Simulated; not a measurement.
Input (PBE0/def2-TZVP):

Input:
```yaml
crystal:
  periodic: [false, false, false]
  atoms:
    - {symbol: Cl, position_ang: [-0.00000000, -0.00000000, -0.95498874]}
    - {symbol: Cl, position_ang: [0.00000000, 0.00000000, 0.95498874]}
basis:
  gaussian:
    orbitals: def2-TZVP
hamiltonian:
  xc: {name: PBE0}
total_charge: 1
magnetization: {spin_polarized: true, initial_magnetization: 1}
```

Output:

```
Functional definition: PBE0
integrals: 0.01 GiB planned
536 factors; their error is unknown
mean field: 0.23 GiB planned
mean field evaluation 1: about -25024.9987 eV, gradient 1.1e1 eV
mean field evaluation 2: about -25025.2556 eV, gradient 8.7e0 eV
mean field evaluation 4: about -25025.5200 eV, gradient 3.7e-1 eV
mean field evaluation 8: about -25025.5963 eV, gradient 9.4e-4 eV
mean field -25025.59632944 eV, -919.6737021484 hartree, gradient 1.5e-5 eV, S^2 0.754973; 0 other end points of the search recorded, 0 dependent functions left out
reference -25025.59634523 eV, -919.6737027287 hartree; 17, 16 occupied and 57, 58 virtual orbitals, 536 factors
Total energy: -25025.59634523 eV, -919.6737027287 hartree
```
